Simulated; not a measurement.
Isolated molecules relaxed with PBE0-D4/def2-TZVP; ΔE leaves out vibrations. CCSD(T)/CBS is the MP2 limit (def2-TZVPP, def2-QZVPP) plus CCSD(T) − MP2 in def2-TZVPP, frozen cores. This one scheme is used for every species. Functionals use def2-TZVPP. Triplets are unrestricted, without spin–orbit coupling.

Consider the formal loss of a carbene: `CC(C)F` → `CCF` + `[CH2]` (triplet).

```
             level  ΔE (kJ/mol)
         revPBE-D4        444.5
           BLYP-D4        443.4
           r2SCAN0        426.3
  CCSD(T)/def2-SVP        438.4
SCS-MP2/def2-TZVPP        454.8
   CCSD/def2-TZVPP        431.2
    MP2/def2-QZVPP        461.8
     MP2/CBS(def2)        466.8
```

Task: What does CCSD(T)/CBS give? (Best estimate.)

Result: the program gave: +454.3 kJ/mol. The listed levels differ from it by -9.8, -10.9, -28.0, -15.9, 0.5, -23.1, 7.5, 12.5 kJ/mol.

Task: What do rigid-rotor, harmonic-oscillator terms from PBE0-D4/def2-TZVP frequencies (298.15 K, 1 bar) make of the CCSD(T)/CBS value? (An estimate is asked.)

Result: Computed: ΔZPE = -27.7 kJ/mol, ΔH = +433.3 kJ/mol, ΔS = 166 J/(mol·K), ΔG = +383.8 kJ/mol. Open shells count their whole term as degenerate.

Largest T1 diagnostic among the species: 0.011.

At CCSD(T), def2-SVP lies −15.9 kJ/mol from the extrapolated value and def2-TZVPP −11.7 kJ/mol. The D4 term adds +9.5 kJ/mol with B3LYP and +5.1 kJ/mol with PBE0; it sums over pairs of atoms, weighted by their polarisabilities, and B3LYP, whose exchange is more repulsive, gets the larger term.

B3LYP here is the variant with VWN-RPA as its local correlation; programs differ in this.

CCSD(T)/CBS has its own doubt, a few kJ/mol and more with outer-core shells, so smaller differences from it don't rank the levels.

Wall-clock times of runs on species here (3 to 11 atoms): CCSD(T)/def2-SVP single point (3 runs), 0.46 to 3.5 s each; revPBE-D4/def2-TZVPP single point (3 runs), 0.46 to 2 s each; PBE0-D4/def2-TZVPP single point (3 runs), 0.5 to 2.5 s each; CCSD(T)/def2-QZVPP single point, 5.5 s; PBE0-D4/def2-TZVP relaxation (3 runs), 2.4 to 16 s each; PBE0-D4/def2-TZVP vibrational analysis (3 runs), 1.9 s to 2 min each. They ran on 2 threads of AMD EPYC 7R13 (where recorded). Some hosts were shared with other jobs. The program was a development build.
